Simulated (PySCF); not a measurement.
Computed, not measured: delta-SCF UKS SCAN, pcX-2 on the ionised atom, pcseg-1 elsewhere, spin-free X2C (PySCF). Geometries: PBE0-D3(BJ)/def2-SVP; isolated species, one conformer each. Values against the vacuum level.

(1) Rank by computed C 1s binding energy, lowest first.
A. C3 in `[SH:1][CH:2]1[CH2:3][CH2:4]1`
B. Carbon in `O=C(F)C(=O)F`
C. C2 in `[CH3:1][C:2]#[N+:3][BH2-:4][PH2:5]`
D. C8 in `[SiH3:1][C@@H:2]([GeH3:3])[c:4]1[cH:5][cH:6][cH:7][cH:8][n:9]1`
E. Carbon in `O=C([O-])[O-]`

## Answers

(1) E (281.30 eV), A (290.85 eV), D (291.13 eV), C (292.71 eV), B (297.69 eV).

From the lowest up, the atoms are bonded to: 3 O in a species of charge -2 (281.30); 2 C and 2 H (290.85); N (aromatic in the SMILES), C (aromatic in the SMILES) and H (291.13); N (triple bond) and C (292.71); F, O (double bond) and C (297.69).

1 of these hole states is spin-contaminated (⟨S²⟩ 0.90, against 0.75; counted from 0.85) and less certain. The basis sets have no added diffuse functions, a weakness for anions.

Time and hardware: 5 timed runs behind this (inputs of 4 to 20 atoms) took 2.8 s to 12 min of wall time each (median 17 s), on one thread of Arm Neoverse V1 or Intel Xeon at 2.5 GHz (where recorded). Some hosts were shared, so the times are rough.
